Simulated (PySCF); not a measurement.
C5HN.
Atom-mapped SMILES: `[CH:1]#[C:2][C:3]#[C:4][C:5]#[N:6]` (hydrogens: H7 on C1)

The calculation used PySCF 2.14.0, density-fitted response routines, TDDFT CAM-B3LYP/def2-SVPD, vertical, gas phase, core orbitals frozen in the response. Isolated species at its GFN2-xTB geometry, gas phase.

Task: Predict the UV-vis stick spectrum at this level.

Result: 

| state | λ (nm) | E (eV) | f | symmetry | main configurations (H = HOMO, L = LUMO) |
| --- | --- | --- | --- | --- | --- |
| S1 | 308.8 | 4.02 | 0.0000 | – | H-1/H→L/L+1 (≥87%) |
| S2 | 295.3 | 4.20 | 0.0000 | – | H-1/H→L/L+1 (≥82%) |
| S3 | 295.3 | 4.20 | 0.0000 | – | H-1/H→L/L+1 (≥82%) |
| S4 | 196.2 | 6.32 | 0.0000 | – | H-3/H-2→L/L+1 (≥82%) |
| S5 | 187.9 | 6.60 | 0.0000 | – | H-3/H-2→L/L+1 (≥81%) |
| S6 | 187.9 | 6.60 | 0.0000 | – | H-3/H-2→L/L+1 (≥81%) |
| S7 | 169.6 | 7.31 | 2.800 | Σ+ | H-1/H→L/L+1 (≥86%) |

Triplets (Tamm–Dancoff): T1 3.25 eV, H-1/H→L/L+1 (≥84%); T2 3.61 eV, H-1/H→L/L+1 (≥86%); T3 3.61 eV, H-1/H→L/L+1 (≥86%).

The lowest singlet lies at 4.02 eV (309 nm, ultraviolet) and is dark (f under 0.0005); its leading configuration is HOMO-1/HOMO→LUMO/LUMO+1 (≥87%). The most intense listed level is S7 at 7.31 eV (170 nm, f = 2.800), 3.30 eV above S1. It is the last of those listed, so stronger ones may follow. S2/S3 and S5/S6 lie within about 0.01 eV of each other in each set; the point group C∞v has degenerate representations, and within a degenerate level the listed configurations can mix freely. Löwdin shares by element: HOMO (one of a set within 0.03 eV) carbon 76% or more (atoms not listed hold the other 24%); LUMO (one of a set within 0.03 eV) carbon 54% or more, nitrogen 15% (atoms not listed hold the other 30%). Of the 7 states listed, 1 reaches f = 0.01 and 6 stay under 0.0005. The oscillator strengths of these states sum to 2.800; summed over the whole spectrum of an exact calculation they would give the number of electrons, 38 (Thomas–Reiche–Kuhn). Weighted by f, the mean energy of these states is 7.31 eV. Symmetry labels in C∞v follow from the direction of the transition dipole and are given only for states with f of 0.002 or more. Orbitals of the list HOMO-3 to LUMO+2 that lie within 0.01 eV of each other are written together with a slash and their weights summed (≥ marks a lower bound); for degenerate orbitals outside that list single weights are arbitrary. Singlets were solved by full linear response, triplets in the Tamm–Dancoff approximation. The highest level found (7.64 eV, f 0.0014 so far) is left out, since the window may have cut off a degenerate partner.

Hardware: an Arm Neoverse V1 with one thread, shared host. Cost: 8.8 s.
